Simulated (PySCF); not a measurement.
# BH2F− (SMILES [BH2-]F) at 3 levels

Aim: a comparison of 3 runs (NEVPT2(13,10)/STO-6G, NEVPT2(3,3)/STO-6G, ROCCSD(T)/STO-6G) of BH2F−. 

The results are computed with PySCF 2.14.0.

## Step 1: The molecule

BH2F−: 4 atoms, total charge -1, spin state doublet. SMILES: `[BH2-]F`. The B1–H3 distance was set to 1.490 Å, away from the relaxed value.

Bond lengths: B1–F2 1.499 Å, B1–H4 1.242 Å. Angles: F2–B1–H4 108.4°. A long bond or contact: B1–H3 1.490 Å.

## Step 2: The energy at NEVPT2(13,10)/STO-6G (run 1)

Contents of input.py:

```python
import numpy
from pyscf import gto, scf, mp, mcscf, mrpt

system = gto.M(
    atom='''
B      0.235188     0.816452     0.135340
F      2.348374    -0.644778     1.326964
H     -2.154930    -0.630545     0.484129
H      0.766390     1.182360    -2.120804
''',
    charge=-1,
    verbose=3,
    max_memory=1860,
    basis='sto-6g',
    spin=1,
    unit='bohr',
)

mf = scf.ROHF(system)
mf.conv_tol = 1e-10
mf.kernel()
if not mf.converged:
    mf = mf.newton().run(mf.mo_coeff, mf.mo_occ)

pt = mp.MP2(scf.addons.convert_to_uhf(mf)).run()
noons, natorbs = mcscf.addons.make_natural_orbitals(pt)
print('natural occupations', numpy.round(noons[:40], 4))
cas = mcscf.CASSCF(mf, 10, 13)
cas.fix_spin_(ss=0.75)
cas.natorb = True
cas.kernel(natorbs)
e_pt2 = mrpt.NEVPT(cas).kernel()
e_final = cas.e_tot + e_pt2
print('Final energy', e_final)
```

The run is started by

```
$ OMP_NUM_THREADS=1 python input.py
```

Output:

```text
converged SCF energy = -124.520164648434
E(UMP2) = -124.569411222681  E_corr = -0.0492465742465585
E(SCS-UMP2) = -124.575469420454  E_corr = -0.055304772019672
natural occupations [2.     1.9999 1.9997 1.998  1.997  1.9911 1.9863 1.984  1.0022 0.0173
 0.0145 0.01  ]
CASSCF energy = -124.592414960832
CASCI E = -124.592414960832  E(CI) = -40.3814075269964  S^2 = 0.7500000
Sr    (-1)',   E = -0.00000000000000
Si    (+1)',   E = -0.00022040774068
Sijrs (0)  ,   E = 0.00000000000000
Sijr  (+1) ,   E = -0.00000000000000
Srsi  (-1) ,   E = -0.00000000000000
Srs   (-2) ,   E = 0.00000000000000
Sij   (+2) ,   E = -0.00018517048527
Sir   (0)' ,   E = -0.00000000000000
Nevpt2 Energy = -0.000405578225951
Final energy -124.59282053905775
```

Run time: 17 s. Hardware: 1 thread of Arm Neoverse V1, shared host; peak memory 0.16 GiB.

## Step 3: The energy at NEVPT2(3,3)/STO-6G (run 2)

Contents of job.py:

```python
import numpy
from pyscf import gto, scf, mp, mcscf, mrpt

system = gto.M(
    atom='''
B      0.235188     0.816452     0.135340
F      2.348374    -0.644778     1.326964
H     -2.154930    -0.630545     0.484129
H      0.766390     1.182360    -2.120804
''',
    max_memory=1860,
    charge=-1,
    basis='sto-6g',
    unit='bohr',
    verbose=4,
    spin=1,
)

mf = system.ROHF()
mf.conv_tol = 1e-10
mf.kernel()
if not mf.converged:
    mf = mf.newton().run(mf.mo_coeff, mf.mo_occ)

pt = mp.MP2(scf.addons.convert_to_uhf(mf)).run()
noons, natorbs = mcscf.addons.make_natural_orbitals(pt)
print('natural occupations', numpy.round(noons[:40], 4))
cas = mcscf.CASSCF(mf, 3, 3)
cas.fix_spin_(ss=0.75)
cas.natorb = True
cas.kernel(natorbs)
e_pt2 = mrpt.NEVPT(cas).kernel()
energy = cas.e_tot + e_pt2
print(f'total energy: {energy:.8f} hartree')
```

The run is started by

```
$ OMP_NUM_THREADS=1 python job.py
```

Output:

```text
PySCF version 2.14.0

[INPUT] num. atoms = 4
[INPUT] num. electrons = 17
[INPUT] charge = -1
[INPUT] spin (= nelec alpha-beta = 2S) = 1
[INPUT] symmetry False subgroup None
[INPUT] Mole.unit = bohr
[INPUT] Symbol           X                Y                Z      unit          X                Y                Z       unit  Magmom
[INPUT]  1 B      0.124456129882   0.432047792210   0.071618843726 AA    0.235188000000   0.816452000000   0.135340000000 Bohr   0.0
[INPUT]  2 F      1.242706003517  -0.341201823703   0.702199108511 AA    2.348374000000  -0.644778000000   1.326964000000 Bohr   0.0
[INPUT]  3 H     -1.140339847128  -0.333670044460   0.256190033945 AA   -2.154930000000  -0.630545000000   0.484129000000 Bohr   0.0
[INPUT]  4 H      0.405556122677   0.625677967103  -1.122281145628 AA    0.766390000000   1.182360000000  -2.120804000000 Bohr   0.0

nuclear repulsion = 24.129665466786
number of shells = 8
number of NR pGTOs = 72
number of NR cGTOs = 12
basis = sto-6g
ecp = {}

[... 35 lines left out ...]
converged SCF energy = -124.520164648434
[... 32 lines left out ...]
sorting_mo_energy = False
[... 30 lines left out ...]
1-step CASSCF converged in   8 macro (100 JK  24 micro) steps
[... 2 lines left out ...]
Natural orbital (expansion on meta-Lowdin AOs) in CAS space
[... 9 lines left out ...]
CASSCF energy = -124.542164176749
[... 2 lines left out ...]
******** <class 'pyscf.mrpt.nevpt2.NEVPT'> ********
NEVPT2 (2e+1e, 3o), ncore = 7, nvir = 2
root = 0
Natural occ [1.96256095 1.00042917 0.03700988]
Natural orbital (expansion on meta-Lowdin AOs) in CAS space
               #1        #2        #3
0 B 1s           0.00396  -0.00616   0.00703
0 B 2s          -0.32956   0.44369  -0.38278
0 B 2px          0.45075  -0.07600   0.55042
[... 8 lines of this table left out ...]
3 H 1s           0.06841  -0.10003   0.04825
<CAS-nat-orb|mo-hf>  8      8       -0.77838050
<CAS-nat-orb|mo-hf>  9      9        0.99994502
<CAS-nat-orb|mo-hf>  10     10       0.99007593
Sr    (-1)',   E = -0.00011041440519
Si    (+1)',   E = -0.00018425836450
Sijrs (0)  ,   E = -0.02257800511645
Sijr  (+1) ,   E = -0.00744374017001
Srsi  (-1) ,   E = -0.00109032143130
Srs   (-2) ,   E = -0.00029839510080
Sij   (+2) ,   E = -0.00067687583954
Sir   (0)' ,   E = -0.00322657511729
Nevpt2 Energy = -0.035608585545096
total energy: -124.57777276 hartree
```

Run time: 1.2 s. Hardware: 1 thread of Arm Neoverse V1, shared host; peak memory 0.12 GiB.

## Step 4: The energy at ROCCSD(T)/STO-6G (run 3)

Contents of input.py:

```python
from pyscf import gto, scf, cc

mol = gto.M(
    atom='''
B      0.124456     0.432048     0.071619
F      1.242706    -0.341202     0.702199
H     -1.140340    -0.333670     0.256190
H      0.405556     0.625678    -1.122281
''',
    spin=1,
    max_memory=1860,
    basis='sto-6g',
    verbose=3,
    charge=-1,
)

mf = scf.ROHF(mol)
mf.conv_tol = 1e-10
mf.kernel()
if not mf.converged:
    mf = mf.newton().run(mf.mo_coeff, mf.mo_occ)

mycc = cc.CCSD(mf, frozen=2)
mycc.kernel()
e_t = mycc.ccsd_t()
e_tot = mycc.e_tot + e_t
print('E(%s) = %.9f' % ('CCSD(T)', e_tot))
```

The run is started by

```
$ OMP_NUM_THREADS=1 python input.py
```

Output:

```text
converged SCF energy = -124.520164610879

WARN: RCCSD method does not support ROHF method. ROHF object is converted to UHF object and UCCSD method is called.

E(UCCSD) = -124.590421867965  E_corr = -0.07025725708594131
UCCSD(T) correction = -0.00158951628834465
E(CCSD(T)) = -124.592011384
```

It took 1.2 s on 1 thread of Arm Neoverse V1, shared host; peak memory 0.11 GiB.

## Step 5: The series

```csv
run,level,active selection,frozen core orbitals,energy (Eh),wall time
1,"NEVPT2(13,10)/STO-6G",mp2 natural orbitals,–,-124.592821,17 s
2,"NEVPT2(3,3)/STO-6G",mp2 natural orbitals,–,-124.577773,1.2 s
3,ROCCSD(T)/STO-6G,–,2,-124.592011,1.2 s
```

## Step 6: Results

| quantity | value |
| --- | --- |
| run 3: total energy | -124.59201 Eh |
| run 3: correlation energy (2 core orbitals frozen) | -71.8 mEh |
| run 3: (T) correction | -1.59 mEh |
| run 3: ⟨S²⟩ of the reference determinant | 0.750 |
| run 3: T1 diagnostic | 0.014 |

**Reading.** In runs 1, 2, 3 the HOMO lies above zero, so the outermost electron may be held by the basis alone. In runs 1, 2, 3 the basis is minimal, so the values are rough. All runs together took 19 s, the longest 17 s.
